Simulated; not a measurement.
The input, for the program:

```yaml
crystal:
  periodic: [false, false, false]
  atoms:
    - {symbol: Cu, position_ang: [0.000000, 0.000000, 0.000000]}
    - {symbol: N, position_ang: [0.000000, 0.000000, 1.810200]}
basis:
  gaussian: {orbitals: def2-SVP}
magnetization: {spin_polarized: false}
correlation: {method: mp2, electrons: outside_noble_gas}
accuracy: high
```

```sh
$ dft run in.yaml --threads 1 --pin off --events-out ev --progress --plain --max-ram 2393MiB
```

Output:

```
912 factors; integrals over basis functions are off by at most 4.1e-9 eV
mean field evaluation 1: about -46062.6245 eV, gradient 4.5e1 eV
mean field evaluation 2: about -46062.7702 eV, gradient 4.5e1 eV
mean field evaluation 4: about -46066.0631 eV, gradient 2.9e0 eV
mean field evaluation 8: about -46066.2029 eV, gradient 4.6e-1 eV
mean field evaluation 16: about -46066.2062 eV, gradient 3.3e-6 eV
mean field evaluation 32: about -46066.2062 eV, gradient 3.5e-6 eV
mean field evaluation 64: about -46050.3945 eV, gradient 2.3e1 eV
mean field -46066.20619234 eV, -1692.9018527723 hartree, gradient 6.8e-8 eV, S^2 0.000000; 3 other end points of the search recorded, 0 dependent functions left out; unrestricted orbitals would lower it
unrestricted determinant -46068.07231920 eV, -1692.9704316696 hartree, S^2 1.0068
10 core orbitals not correlated: weight in the atoms' cores, before any rotation towards them, 1.000 or more for the frozen orbitals, at most 0.000 for the correlated occupied ones
reference -46066.20619234 eV, -1692.9018527723 hartree; 8, 8 occupied and 27, 27 virtual orbitals, 912 factors
second order -11.65881434 eV of doubles, -0.00000000 eV of singles
Total energy: -46077.86500667 eV, -1693.3303062965 hartree
```

Ran on 1 thread of AMD EPYC 7B13, shared host: 1.5 s wall, 0.16 GiB peak host memory.
